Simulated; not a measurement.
Input (PBE/def2-TZVP):

Input:
```yaml
crystal:
  periodic: [false, false, false]
  atoms:
    - {symbol: B, position_ang: [-0.00000000, -0.00000000, -0.19866434]}
    - {symbol: H, position_ang: [0.00000000, 0.00000000, 0.99332168]}
basis:
  gaussian:
    orbitals: def2-TZVP
hamiltonian:
  xc: {name: PBE}
magnetization: {spin_polarized: true, initial_magnetization: 2}
relax: {f_tol: 0.003, max_steps: 100}
```

End of the output:

```
mean field -685.84667382 eV, -25.2044003791 hartree, gradient 2.0e-5 eV, S^2 2.001137; 0 other end points of the search recorded, 0 dependent functions left out
the calculation of the forces begins
reference -685.84670911 eV, -25.2044016761 hartree; 4, 2 occupied and 33, 35 virtual orbitals, 213 factors
relax step   3: F+E_penalty+E_count = -685.84667382 eV  Δ(F+E_penalty+E_count) = -1.187e-4 eV  max|allowed force component| = 1.069e-3 eV/Å  Δτ_max = 0.0016 Å  (20 SCF iters, accepted)
integrals: 0.00 GiB planned
213 factors; their error is unknown
mean field: 0.07 GiB planned
mean field evaluation 64: about -685.8525 eV, gradient 4.7e-2 eV
mean field -685.84667382 eV, -25.2044003791 hartree, gradient 1.9e-5 eV, S^2 2.001137; 2 other end points of the search recorded, 0 dependent functions left out
the calculation of the forces begins
reference -685.84670911 eV, -25.2044016761 hartree; 4, 2 occupied and 33, 35 virtual orbitals, 213 factors
Total energy: -685.84670911 eV, -25.2044016761 hartree
Atom 0 at     0.000000     0.000000    -0.203755 Å, force     0.000000     0.000000    -0.001069 eV/Å
Atom 1 at    -0.000000    -0.000000     0.998413 Å, force    -0.000000    -0.000000     0.001069 eV/Å
Dipole moment:    -0.000000     0.000000     0.050822 e Å
```

This is an excited triplet: at this geometry the singlet lies 1.31 eV lower at CCSD(T)/CBS(aug-cc-pVTZ,aug-cc-pVQZ).
